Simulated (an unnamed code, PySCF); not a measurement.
Wanted: the gas-phase enthalpy of formation of CCCC[C@H](C)Cl [(2S)-2-chlorohexane] at 298 K. Reaction (SMILES): CCCC[C@H](C)Cl [(2S)-2-chlorohexane] + 5 C (CH4) → 5 CC (C2H6) [ethane] + CCl (CH3Cl) [chloromethane]; bond separation energy.

Each molecule is optimised on its own at B3LYP-D3(BJ)/def2-TZVP (unnamed code), one conformer each, not searched for the lowest. Valence correlation only, unless marked. UHF or UKS for open shells. Spin-orbit coupling is left out. No relativistic terms. Basis-set limits of correlation are two-point, X^-3; Hartree-Fock from the larger set. The bracket is a focal-point correction in the basis named. Thermal terms are rigid-rotor harmonic-oscillator values from B3LYP-D3(BJ) frequencies (PySCF) at 298.15 K and 1 atm. 1 Eh = 627.5095 kcal/mol. PBE is always shown; the other two functionals were drawn at random. The atomisation route leaves out scalar relativity and anharmonic zero-point terms, the atoms' spin-orbit terms, and in the frozen-core level the core correlation. Atomic data: G2/97 table in ASE.

Tabulated enthalpies of formation of the partners: C (CH4) -17.8 kcal/mol, ATcT 1.112; CC (C2H6) -20.0 kcal/mol, ATcT 1.112; CCl (CH3Cl) -19.7 kcal/mol, ATcT 1.112. G2/97 and CRC values are older and not checked against later work.

```csv
level,computed ΔH of the reaction (kcal/mol),ΔHf by atomisation and measured atoms (kcal/mol)
PBE/def2-TZVPD (unnamed code),14.0,-71.2
B3LYP-D3(BJ)/def2-TZVPD (unnamed code + dftd3),16.8,-48.6
wB97M-V/def2-TZVPD (unnamed code),17.9,-51.4
"RI-MP2/CBS(cc-pV(T+d)Z,cc-pV(Q+d)Z)+[CCSD(T)-MP2]/cc-pV(T+d)Z (unnamed code)",18.9,-49.7
```

### Question
Derive ΔHf from the reaction at each level, and compare how far the levels part by the two routes.

### Answer

The partners sum to -30.7 kcal/mol (products minus other reactants), so ΔHf = (-30.7 - ΔH):
- PBE/def2-TZVPD: -44.7; errors +4.1 by the reaction, -22.4 by atomisation
- B3LYP-D3(BJ)/def2-TZVPD: -47.5; errors +1.3 by the reaction, +0.2 by atomisation
- wB97M-V/def2-TZVPD: -48.6; errors +0.2 by the reaction, -2.6 by atomisation
- RI-MP2/CBS(cc-pV(T+d)Z,cc-pV(Q+d)Z)+[CCSD(T)-MP2]/cc-pV(T+d)Z: -49.6; errors -0.8 by the reaction, -0.9 by atomisation
All levels span 4.9 kcal/mol by the reaction and 22.6 by atomisation; without PBE they span 2.1 and 2.8. The errors are against the measured -48.8 kcal/mol (CRC Handbook).
